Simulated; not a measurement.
`CNC(C)C` and `CC(C)S` differ in one atom or group.

PBE0-D4/def2-TZVP geometries, multiplicity 1. Each molecule was computed in one conformer, which needn't be the lowest.

```csv
property,`CNC(C)C`
HOMO energy (PBE/def2-TZVPP) / eV,-4.85
HOMO–LUMO gap (ωB97M-V/def2-TZVPP) / eV,11.26
HOMO–LUMO gap (PBE0/def2-TZVPP) / eV,7.45
LUMO energy (PBE/def2-TZVPP) / eV,0.38
HOMO–LUMO gap (B3LYP/def2-TZVPP) / eV,6.89
LUMO energy (B3LYP/def2-TZVPP) / eV,0.85
```

Q: What does the change do to each property? (Estimate.)

A: The calculation gave: 
```csv
property,`CC(C)S`,shift
HOMO energy (PBE/def2-TZVPP) / eV,-5.48,-0.63
HOMO–LUMO gap (ωB97M-V/def2-TZVPP) / eV,11.22,-0.04
HOMO–LUMO gap (PBE0/def2-TZVPP) / eV,7.26,-0.19
LUMO energy (PBE/def2-TZVPP) / eV,-0.39,-0.77
HOMO–LUMO gap (B3LYP/def2-TZVPP) / eV,6.74,-0.15
LUMO energy (B3LYP/def2-TZVPP) / eV,0.25,-0.60
```

With PBE0 the HOMO falls by 0.46 eV and the LUMO falls by 0.64 eV, so the gap narrows by about 0.18 eV. PBE moves the HOMO by -0.63 eV and ωB97M-V by -0.34 eV. The zero-point energy changes by -120.3 kJ/mol with -12 modes.

B3LYP here is the variant with VWN-RPA as its local correlation; programs differ in this.

Positive LUMOs are unbound, so they and the gaps depend on the basis.

Wall times of runs on species here (12 to 16 atoms): PBE0-D4/def2-TZVPP single point (2 runs), 1.8 to 3.4 s each; B97M-V/def2-TZVPP single point (2 runs), 4.6 to 7.5 s each; PBE0-D4/def2-TZVP relaxation (2 runs), 10 to 30 s each; PBE0-D4/def2-TZVP vibrational analysis (2 runs), 93 s to 3.5 min each. They ran on 4 threads (processor not recorded). The program was a development build.
